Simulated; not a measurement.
CaCO₃ (R-3c, No. 167) was calculated with B3LYP (VWN-RPA form) (PAW).

Input file:

Input:
```yaml
crystal:
  lattice:
    - [5.866457, -2.494, 0.0]
    - [5.866457, 2.494, 0.0]
    - [4.806185, 0.0, 4.187593]
  atoms:
    - { symbol: Ca, position: [0.0, 0.0, 0.0] }
    - { symbol: Ca, position: [0.5, 0.5, 0.5] }
    - { symbol: C, position: [0.25, 0.25, 0.25] }
    - { symbol: C, position: [0.75, 0.75, 0.75] }
    - { symbol: O, position: [0.9933, 0.5067, 0.25] }
    - { symbol: O, position: [0.25, 0.9933, 0.5067] }
    - { symbol: O, position: [0.5067, 0.25, 0.9933] }
    - { symbol: O, position: [0.0067, 0.4933, 0.75] }
    - { symbol: O, position: [0.75, 0.0067, 0.4933] }
    - { symbol: O, position: [0.4933, 0.75, 0.0067] }
basis:
  ecutwfc: 460
  ecutrho_ratio: 4
  xc_grid: 2
kpoints:
  mp_grid: { grid: [6, 6, 6] }
  band_path: { path: [[0, 0, 0], [0.375, 0.375, 0.375]], npoints: 1 }
hamiltonian:
  xc: b3lyp
  dispersion: none
  pseudopotentials: { kind: paw }
scf:
  occupations: { method: fermi_dirac, width: 0.01 }
  convergence: { dr2_threshold: 0.000000001 }
output:
  forces: true
  stress: true
  eigenvalues: true
  write_bands: true
```

Task: How many irreducible k-points, plane waves at Γ does the program set up, and what pressure does the run end with?

Result: 32 irreducible k-points, 2749 plane waves at Γ; P = 2.84 GPa, so the cell is compressed on average and its volume would grow at this level.

Excerpt of the program's output:

```
WARN output.stress: scf.exx.energy_threshold = 1e-6 eV is looser than the 1e-7 eV advised for a stress under a hybrid functional (1e-8 eV for each atom of the …
Crystal: 10 atoms, lattice volume = 122.537 Å³
Basis set: ecut = 460 eV, 2749 PW (Γ), exchange–correlation on 90×90×90 points (8 copies of the dense FFT grid, shifted against one another)
Bands: 42, of which v1, the nominal top of the filled ones, is band 32 counted from 1 (31 counted from 0)
Symmetry: 12 space group operations
Space group: R-3c (ITA 167), of the structure as read, at distance tolerance 5.0e-5 Å
k-points: 32 of 216
Functional: x = 0.1 slater + 0.9 b88, c = 0.19 vwn_rpa + 0.81 lyp, warm-up for x = 0.08 slater + 0.72 b88 + 0.2 exact, c = 0.19 vwn_rpa + 0.81 lyp
SCF iter   1: F=—  HF=-7572.129645 eV  |F-HF|=—  |Δ(HF+E_count)|=         —  Δρ=1.23e-2  dr2=9.21e-2
SCF iter   2: F=—  HF=-7572.105351 eV  |F-HF|=—  |Δ(HF+E_count)|=   2.43e-2  Δρ=4.88e-3  dr2=2.15e-2
  ...
Crystal: 10 atoms, lattice volume = 122.537 Å³
Initial density: handed on by an earlier stage of this run
Functional: x = 0.08 slater + 0.72 b88 + 0.2 exact, c = 0.19 vwn_rpa + 0.81 lyp
Crystal: 10 atoms, lattice volume = 122.537 Å³
SCF iter   4: F=—  HF=-7575.662245 eV  |F-HF|=—  |Δ(HF+E_count)|=   1.23e-8  Δρ=1.67e-6  dr2=2.33e-9
SCF iter   5: F=-7575.662245 eV  HF=-7575.662245 eV  |F-HF|=3.27e-11  |Δ(HF+E_count)|=  6.35e-10  Δρ=3.71e-7  dr2=4.80e-10
SCF 3 converged in 5 iterations: F = -7575.662245 eV  dr2 = 4.80e-10
Free energy (F): -7575.662246 eV
Internal energy: -7575.662246 eV  (E = F + TS)
E sigma→0 (E₀):  -7575.662246 eV
Fermi energy:    7.100767 eV
--- Forces (eV/Å), atoms counted from 1 ---
  atom   1  Ca    -0.00000000    -0.00000000     0.00000000
  atom   2  Ca    -0.00000000     0.00000000    -0.00000000
  atom   3  C      0.00000000    -0.00000000     0.00000000
  atom   4  C      0.00000000     0.00000000     0.00000000
  atom   5  O     -0.00000000     0.13752182    -0.00000000
  atom   6  O     -0.02923225    -0.06876091     0.11545416
  atom   7  O      0.02923225    -0.06876091    -0.11545416
  atom   8  O      0.00000000    -0.13752182    -0.00000000
  atom   9  O      0.02923225     0.06876091    -0.11545416
  atom  10  O     -0.02923225     0.06876091     0.11545416
--- Stress (GPa, compression-positive) ---
        2.088627      -0.000000      -0.295214
       -0.000000       3.254587       0.000000
       -0.295214       0.000000       3.179841
  P = ⅓ Tr σ = 2.8410 GPa (28.410 kbar)
```

The PAW data were made under PBE.

Note: cell and atoms aren't relaxed at this level (largest force component 0.14 eV/Å, pressure 2.8 GPa).
